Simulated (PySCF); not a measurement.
C₃HFN₂.
Cartesian coordinates in Å at the PBE0-D3(BJ)/def2-SVP level; atoms count from 1:
```xyz
7
C3HFN2 angstrom
N     -2.169   -0.927   -0.463
C     -1.208   -0.358   -0.170
C     -0.007    0.389    0.236
F     -0.022    1.640   -0.290
C      1.211   -0.329   -0.171
N      2.185   -0.874   -0.468
H     -0.007    0.465    1.339
```

The calculation used PySCF, TDDFT PBE0/def2-SVPD, vertical, gas phase, core orbitals frozen in the response.

Q: What does the calculation give for the low-lying excited states?

A: 

| state | E (eV) | ν̃ (cm⁻¹) | f | \|μ\| (D) | symmetry | main configurations (H = HOMO, L = LUMO) |
| --- | --- | --- | --- | --- | --- | --- |
| S1 | 6.85 | 55260 | 0.0022 | 0.29 | A′ | H→L (90%) |
| S2 | 6.90 | 55610 | 0.0025 | 0.31 | A″ | H-1→L (66%), H-2→L (23%) |
| S3 | 7.45 | 60070 | 0.022 | 0.89 | A″ | H-2→L (55%), H-1→L (16%), H-1→L+1 (12%) |
| S4 | 7.75 | 62510 | 0.0044 | 0.39 | A′ | H-3→L (62%), H→L+1 (24%) |
| S5 | 7.91 | 63830 | 0.0012 | 0.20 | – | H-4→L (32%), H-2→L+1 (28%), H-1→L+1 (22%) |
| S6 | 7.98 | 64350 | 0.0031 | 0.32 | A″ | H-4→L (60%), H-1→L+1 (17%), H-2→L+1 (14%) |
| S7 | 8.10 | 65330 | 0.014 | 0.67 | A′ | H-5→L (43%), H-3→L+1 (22%), H-1→L+2 (17%) |
| S8 | 8.22 | 66260 | 0.0046 | 0.38 | A′ | H-5→L (37%), H-3→L+1 (29%), H-2→L+2 (9%) |
| S9 | 8.82 | 71150 | 0.022 | 0.82 | A″ | H-2→L+1 (26%), H-4→L+1 (25%), H-1→L+1 (20%) |
| S10 | 8.89 | 71720 | 0.0091 | 0.52 | A′ | H→L+1 (38%), H-3→L+1 (13%), H-2→L+2 (11%) |

Triplets (Tamm–Dancoff): T1 5.76 eV, H-1→L (44%), H-2→L (26%), H-3→L+4 (9%); T2 5.95 eV, H-3→L (40%), H-2→L+2 (13%), H→L (12%); T3 6.29 eV, H-2→L (40%), H-1→L (32%); T4 6.30 eV, H→L (67%), H-1→L+4 (10%), H-3→L (8%).

The lowest singlet lies at 6.85 eV (181 nm, vacuum ultraviolet) and is very weak; its leading configuration is HOMO→LUMO (90%). The largest oscillator strength of a single state is 0.022. Löwdin shares by element: HOMO (one of a set within 0.03 eV) nitrogen 46%, carbon 33% or more (atoms not listed hold the other 21%); LUMO nitrogen 37%, carbon 32% or more (atoms not listed hold the other 31%). Orbital energies (eV): HOMO-3 -11.34, HOMO-2 -11.05, HOMO-1 -10.78, HOMO -10.78, LUMO -2.03, LUMO+1 -0.91, LUMO+2 -0.04. Of the 10 states listed, 3 reach f = 0.01 and none stays under 0.0005. The oscillator strengths of these states sum to 0.086; summed over the whole spectrum of an exact calculation they would give the number of electrons, 42 (Thomas–Reiche–Kuhn). All these states lie below the vertical ionisation energy of 13.03 eV (ΔSCF). Symmetry labels in Cs follow from the direction of the transition dipole and are given only for states with f of 0.002 or more. Singlets were solved by full linear response, triplets in the Tamm–Dancoff approximation.

Time and hardware: the TDDFT PBE0/def2-SVPD run behind this (7 atoms in its input) needed 59 s (wall time) on one thread (processor not recorded).
